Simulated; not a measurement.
The input, for the program:

```yaml
crystal:
  periodic: [false, false, false]
  atoms:
    - {symbol: F, position_ang: [0.000000, -1.093043, 1.921134]}
    - {symbol: Ga, position_ang: [0.000000, 0.377973, 0.945903]}
    - {symbol: Ga, position_ang: [0.000000, -0.105864, -1.493148]}
    - {symbol: H, position_ang: [0.000000, 1.779661, 1.644008]}
basis:
  gaussian: {orbitals: 6-31G}
total_charge: 1
magnetization: {spin_polarized: false, initial_magnetization: 1}
hamiltonian: {pseudopotentials: {relativity: none}}
correlation: {method: fic_mrcisd_q, electrons: outside_noble_gas}
```

```sh
$ dft run in.yaml --threads 1 --pin off --events-out ev --progress --plain --max-ram 2393MiB
```

(1) One thing in this input was set wrong on purpose, beside settings that are merely unusual. What is the gravest fault, and what does the program do?

Results:

(1) Method needs an active space. How the run ends: refused.
```
Error: this correlation method needs an active space: name one as the reference
```

Run time: the CCSD(T)/6-31G run behind this (4 atoms in its input) lasted 0.03 s of wall time on one thread of Intel Xeon at 2.6 GHz. The host was shared with other jobs. The program was a development build.
